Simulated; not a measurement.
Job for the program: R-B3LYP/def2-TZVPPD on CH3Cl (SMILES CCl) with ghost functions. Files ending in .json are basis or fitting sets from the Basis Set Exchange.

Input:
```yaml
crystal:
  periodic: [false, false, false]
  atoms:
    - {symbol: C, position_ang: [-0.30541224, -0.74213277, 3.47661844]}
    - {symbol: Cl, position_ang: [-0.25631001, 1.05504346, 3.44666670]}
    - {symbol: H, position_ang: [0.45498682, -1.08756550, 4.16997221]}
    - {symbol: H, position_ang: [-1.29410657, -1.04564023, 3.80630199]}
    - {symbol: H, position_ang: [-0.10525911, -1.10279925, 2.47218366]}
basis:
  gaussian:
    orbitals: def2-TZVPPD.json
    ghost_atoms:
      - {symbol: C, position_ang: [0.41051972, 0.07596698, 0.03502410]}
      - {symbol: C, position_ang: [0.55043701, -0.81996688, -0.74703761]}
      - {symbol: H, position_ang: [0.28303593, 0.85982101, 0.74464672]}
      - {symbol: H, position_ang: [0.67620536, -1.60768192, -1.44911977]}
hamiltonian:
  xc: {name: B3LYP}
scf: {lower_state_search: off}
```

### Question
Predict the final total energy.

### Answer
-500.1601 hartree.
